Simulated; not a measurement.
# What a trial cell of Zr2N relaxes into

Method: DFT PBE, scalar-relativistic, plane waves, PAW. Cutoff 420 eV, Γ-centred k mesh, Gaussian smearing, no spin polarisation in the final step.

This is the end of a relaxation of cell and atoms.

```xyz
6
Lattice="-2.8575 2.8575 2.7224 2.8575 -2.8575 2.7224 2.8575 2.8575 -2.7224" Properties=species:S:1:pos:R:3 pbc="T T T"
Zr    1.0072    3.8647    0.0000
Zr    1.8502    1.0072    0.0000
Zr    1.8502   -1.0072    2.7223
Zr    1.0072    1.8502    2.7224
N     0.0000    0.0000    1.3612
N     0.0000    0.0000    4.0835
```

Formation energies are uncorrected and refer to the elements' standard structures at the same level (N₂ as a molecule).

Question: What space group does it have?

Answer: I4/mcm (No. 140). Conventional cell: a = 5.715 Å, c = 5.445 Å. Zr is coordinated by 4 N at 2.51 Å and 7 Zr at 2.85–2.98 Å; N is coordinated by 8 Zr at 2.51 Å and 2 N at 2.72 Å.

Question: What is its formation energy per atom?

Answer: -0.64 eV/atom.

Question: Is it a metal?

Answer: Yes, bands cross the Fermi level on the 10×10×10 mesh.

The final run used a 10×10×10 mesh on its 6-atom cell and 0.10 eV smearing. The k mesh leaves about 4 meV/atom of noise in metals. The cell came from a trial start, so Zr2N may not exist in this structure.

Cost: 3 runs of about 1.6 core-minutes in all, on Intel Xeon Platinum 8375C (Ice Lake) (shared hosts).